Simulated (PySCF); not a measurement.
# fluoroform: bond dissociation enthalpies at several levels

Structure: `FC(F)F` (CHF3). Non-hydrogen atoms are numbered in `[F:1][CH:2]([F:3])[F:4]`.

All levels share the PBE0-D3(BJ)/def2-SVP structures and the PBE0-D3(BJ)/def2-SVP thermal terms; only the single-point energies (PySCF) change. Values are bond dissociation enthalpies (298 K, kJ/mol).

| level | C2–H | F1–C2 | abs. error | time |
| --- | --- | --- | --- | --- |
| HF/def2-TZVP | 342 | 355 | 103.6 | 2.2 s |
| OPBE/def2-TZVP | 416 | 523 | 29.9 | 11 s |
| PBE0-D3(BJ)/def2-SV(P) | 417 | 535 | 28.3 | 2.3 s |
| r2SCAN-D3(BJ)/def2-TZVP (grid 3) | 418 | 516 | 28.0 | 16 s |
| PBE-D3(BJ)/def2-TZVP | 418 | 537 | 27.3 | 10 s |
| LC-ωPBE/def2-TZVP | 421 | 522 | 24.9 | 12 s |
| HSE06/def2-TZVP | 421 | 513 | 24.4 | 13 s |
| M06-L/def2-TZVP (grid 3) | 421 | 514 | 24.3 | 17 s |
| BLYP-D3(BJ)/def2-TZVP | 421 | 513 | 24.3 | 10 s |
| PBE0-D3(BJ)/cc-pVDZ | 422 | 520 | 23.3 | 2.6 s |
| PBE0-D3(BJ)/ma-def2-TZVP | 423 | 515 | 22.8 | 6.4 s |
| PBE0-D3(BJ)/def2-TZVPD | 423 | 516 | 22.7 | 8 s |
| PBE0-D3(BJ)/def2-SVP | 423 | 534 | 22.6 | 2.4 s |
| PBE0-D3(BJ)/def2-TZVP | 423 | 517 | 22.5 | – |
| PBE0-D3(BJ)/6-31G* | 424 | 535 | 21.9 | 2.3 s |
| PBE0-D3(BJ)/def2-TZVPP | 424 | 517 | 21.6 | 6.1 s |
| PBE0-D3(BJ)/jun-cc-pV(T+d)Z | 424 | 516 | 21.3 | 7.9 s |
| PBE0-D3(BJ)/aug-cc-pVTZ | 424 | 517 | 21.3 | 11 s |
| PBE0-D3(BJ)/pcseg-2 | 425 | 518 | 21.1 | 5.8 s |
| PBE0-D3(BJ)/cc-pVTZ | 425 | 521 | 20.9 | 5.5 s |
| PBE0-D3(BJ)/aug-cc-pVDZ | 425 | 511 | 20.2 | 4 s |
| PBE0-D3(BJ)/ma-def2-SVP | 426 | 516 | 20.1 | 3.1 s |
| PBE0-D3(BJ)/6-311++G(2d,2p) | 427 | 512 | 18.8 | 4.8 s |
| PBE0-D3(BJ)/def2-SVPD | 427 | 521 | 18.8 | 3.8 s |
| PBE0-D3(BJ)/pcseg-1 | 427 | 518 | 18.7 | 2.4 s |
| B97-2/def2-TZVP | 427 | 522 | 18.7 | 5.7 s |
| PBE0-D3(BJ)/6-311+G** | 428 | 507 | 18.0 | 3.7 s |
| PBE0-D3(BJ)/6-31+G* | 428 | 515 | 17.2 | 2.9 s |
| TPSS-D3(BJ)/def2-TZVP (grid 3) | 429 | 511 | 17.1 | 17 s |
| PBE0-D3(BJ)/aug-pcseg-1 | 429 | 522 | 16.8 | 3.9 s |
| BP86-D3(BJ)/def2-TZVP | 431 | 531 | 15.1 | 10 s |
| TPSSh-D3(BJ)/def2-TZVP (grid 3) | 431 | 505 | 14.9 | 13 s |
| BHandHLYP/def2-TZVP | 432 | 484 | 14.1 | 5.2 s |
| B3LYP-D3(BJ)/def2-TZVP | 432 | 510 | 13.8 | 5.7 s |
| PBE0-D3(BJ)/6-31G | 432 | 460 | 13.3 | 1.9 s |
| CAM-B3LYP-D3(BJ)/def2-TZVP | 434 | 523 | 11.4 | 6.7 s |
| M06/def2-TZVP (grid 3) | 434 | 534 | 11.3 | 13 s |
| ωB97X-D3(BJ)/def2-TZVP | 435 | 522 | 10.2 | 6.8 s |
| M06-2X/def2-TZVP (grid 3) | 438 | 533 | 7.4 | 14 s |
| ωB97M-D3(BJ)/def2-TZVP (grid 3) | 443 | 527 | 3.1 | 12 s |
| LDA/def2-TZVP | 465 | 641 | 19.6 | 8.5 s |
| ATcT 1.112 | 446 | n/a |  |  |

Times are wall times for all single points of a level on 1 thread of AMD EPYC 7B13, a shared host; the dash marks the run that also made the structures. BLYP, BP86, HSE06, LC-ωPBE, LDA, M06-L, OPBE, PBE, TPSS, r2SCAN ran on a slower path of this set-up, which computes the density-fitting integrals anew in every SCF cycle while the other levels store them. So the times needn't show the usual order of cost, and those levels read slower than they are.

Hartree-Fock leaves out electron correlation, so its bond energies come out too low, often by 100 kJ/mol or more.

The widest spread is that of F1–C2: 285 kJ/mol, from 355 to 641.

Differences come from unrounded values, so a last digit can differ from that of the printed terms.
